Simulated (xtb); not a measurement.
**SiPH6S+ (SMILES [PH3+][SiH2]S) at GFN1-xTB**

What is the vertical singlet–triplet gap of SiPH6S+ at GFN1-xTB? 

Program for the calculation: xtb 6.7.1.

2 further runs of the same task are left out: 2 set aside as unsound or not needed.

## Step 1: Starting point

SiPH6S+: 9 atoms, total charge +1, spin state singlet. As SMILES, `[PH3+][SiH2]S`. The coordinates come from a GFN2-xTB relaxation. This is one conformer, not always the lowest.

Bond lengths: P1–Si2 2.350 Å, Si2–S3 2.121 Å, P1–H4 1.376 Å, P1–H5 1.377 Å, P1–H6 1.376 Å, Si2–H7 1.458 Å, Si2–H8 1.458 Å, S3–H9 1.326 Å. Some angles: P1–Si2–S3 98.4°, P1–Si2–H7 101.2°, P1–Si2–H8 101.2°, S3–Si2–H7 116.8°, S3–Si2–H8 116.8°, Si2–P1–H4 116.6°, Si2–P1–H5 117.7°, Si2–P1–H6 117.9°, Si2–S3–H9 98.1°, H7–Si2–H8 117.0°.

## Step 2: Energy and gradient at GFN1-xTB

coord

```
$coord
     -1.386926694647      1.537329996906     -1.668873832441  p
      0.793307027118     -1.708558081058      0.435997611474  si
      1.852895362457      0.329435955306      3.721758910667  s
     -2.399574233050      0.947187425446     -3.990610246417  h
     -0.065082167732      3.698401895766     -2.260169136836  h
     -3.463527835737      2.569498406176     -0.490572901953  h
     -1.199295787732     -3.588930061367      0.727147715495  h
      2.791068794289     -2.271942130593     -1.375512748854  h
      3.077135535034     -1.512442303844      4.900815731604  h
$end
```

The run is started by

```bash
$ xtb coord --grad -c 1 --gfn1 > xtb.out
```

Output:

```text
* xtb version 6.7.1
[...]
[WARNING] Please study the warnings concerning your input carefully
-1- prog_main_parseArguments: The use of '--gfn1' is discouraged, please use '--gfn 1' next time
########################################################################
[...]
          :  # basis functions                  42          :
[...]
          :  # electrons                        20          :
[...]
          :  Hamiltonian                  GFN1-xTB          :
[...]
          :  net charge                          1          :
          :  unpaired electrons                  0          :
[...]
   *** convergence criteria satisfied after 12 iterations ***
[...]
         ::                     SUMMARY                     ::
         :::::::::::::::::::::::::::::::::::::::::::::::::::::
         :: total energy             -11.044764728367 Eh    ::
         :: gradient norm              0.041246519312 Eh/a0 ::
         :: HOMO-LUMO gap              4.999912732336 eV    ::
         ::.................................................::
         :: SCC energy               -11.118213055969 Eh    ::
         :: -> electrostatic           0.099039222834 Eh    ::
         :: repulsion energy           0.076908354746 Eh    ::
         :: dispersion energy         -0.003460027144 Eh    ::
         :: halogen bond corr.         0.000000000000 Eh    ::
         :: add. restraining           0.000000000000 Eh    ::
         :: total charge               1.000000000000 e     ::
         :::::::::::::::::::::::::::::::::::::::::::::::::::::
[...]
        10        2.0000           -0.6137183             -16.7001 (HOMO)
        11                         -0.4299749             -11.7002 (LUMO)
[...]
     #   Z sym  total        # sym  WBO       # sym  WBO       # sym  WBO
 ---------------------------------------------------------------------------
     1  15      3.529 --     4      0.905     5      0.900     6      0.900
                             2      0.717
     2  14      4.193 --     3      1.491     7      0.891     8      0.891
                             1      0.717
     3  16      2.471 --     2      1.491     9      0.876
     4   1      0.972 --     1      0.905
     5   1      0.974 --     1      0.900
     6   1      0.974 --     1      0.900
     7   1      0.993 --     2      0.891
     8   1      0.993 --     2      0.891
     9   1      0.948 --     3      0.876
 ---------------------------------------------------------------------------
[...]
          | TOTAL ENERGY              -11.044764728367 Eh   |
          | GRADIENT NORM               0.041246519312 Eh/α |
          | HOMO-LUMO GAP               4.999912732336 eV   |
           -------------------------------------------------
[...]
```

Standard error:

```text
normal termination of xtb
```

Wall time 0.026 s (1 thread of Arm Neoverse V2, shared host).

## Step 3: The triplet, same level

input.xyz

```xyz
9
start
P     -0.733930     0.813520    -0.883130
Si     0.419800    -0.904130     0.230720
S      0.980510     0.174330     1.969470
H     -1.269800     0.501230    -2.111740
H     -0.034440     1.957110    -1.196030
H     -1.832820     1.359720    -0.259600
H     -0.634640    -1.899180     0.384790
H      1.476970    -1.202260    -0.727890
H      1.628350    -0.800350     2.593400
```

The run is started by

```bash
$ xtb --grad --chrg 1 -u 2 --gfn 1 --parallel 1 -- input.xyz > xtb.out
```

Output:

```text
* xtb version 6.7.1
[...]
          :  # basis functions                  42          :
[...]
          :  # electrons                        20          :
[...]
          :  Hamiltonian                  GFN1-xTB          :
[...]
          :  net charge                          1          :
          :  unpaired electrons                  2          :
[...]
   *** convergence criteria satisfied after 21 iterations ***
[...]
         ::                     SUMMARY                     ::
         :::::::::::::::::::::::::::::::::::::::::::::::::::::
         :: total energy             -10.830583716623 Eh    ::
         :: gradient norm              0.043948977020 Eh/a0 ::
         :: HOMO-LUMO gap              0.411082094626 eV    ::
         ::.................................................::
         :: SCC energy               -10.904032044227 Eh    ::
         :: -> electrostatic           0.093549636876 Eh    ::
         :: repulsion energy           0.076908354749 Eh    ::
         :: dispersion energy         -0.003460027144 Eh    ::
         :: halogen bond corr.         0.000000000000 Eh    ::
         :: add. restraining           0.000000000000 Eh    ::
         :: total charge               0.999999999999 e     ::
         :::::::::::::::::::::::::::::::::::::::::::::::::::::
[...]
        11        0.9996           -0.4167409             -11.3401 (HOMO)
        12        0.0004           -0.4016339             -10.9290 (LUMO)
[...]
     #   Z sym  total        # sym  WBO       # sym  WBO       # sym  WBO
 ---------------------------------------------------------------------------
     1  15      3.756 --     2      0.995     6      0.884     5      0.884
                             4      0.863
     2  14      4.015 --     3      1.211     1      0.995     7      0.772
                             8      0.772     9      0.106
     3  16      2.388 --     2      1.211     9      0.872     8      0.118
                             7      0.118
     4   1      0.966 --     1      0.863
     5   1      0.970 --     1      0.884
     6   1      0.970 --     1      0.884
     7   1      0.936 --     2      0.772     3      0.118
     8   1      0.936 --     2      0.772     3      0.118
     9   1      1.004 --     3      0.872     2      0.106
 ---------------------------------------------------------------------------
[...]
          | TOTAL ENERGY              -10.830583716623 Eh   |
          | GRADIENT NORM               0.043948977020 Eh/α |
          | HOMO-LUMO GAP               0.411082094626 eV   |
           -------------------------------------------------
[...]
```

Standard error:

```text
normal termination of xtb
```

Wall time 0.026 s (1 thread of Arm Neoverse V2, shared host).

## Step 4: Outcome

At GFN1-xTB:

```
                                        quantity         value
                           singlet: total energy  -11.04476 Eh
                            singlet: HOMO energy     -16.70 eV
                            singlet: LUMO energy     -11.70 eV
                          singlet: HOMO–LUMO gap       5.00 eV
                      singlet: dispersion energy  -9.08 kJ/mol
               singlet: largest force on an atom    1.479 eV/Å
                           triplet: total energy  -10.83058 Eh
            triplet: HOMO energy (partly filled)     -11.34 eV
                            triplet: LUMO energy     -10.93 eV
                      triplet: dispersion energy  -9.08 kJ/mol
               triplet: largest force on an atom    1.705 eV/Å
vertical energy of the triplet above the singlet      5.828 eV
```

What this shows: The method runs without spin polarisation, so open shells lack the exchange term that lowers high spin: such gaps come out too high and can have the wrong sign. The largest force (singlet) is 1.48 eV/Å: the shape isn't a stationary point for this species at this level. At this shape the triplet lies 5.83 eV (134 kcal/mol) above the singlet.
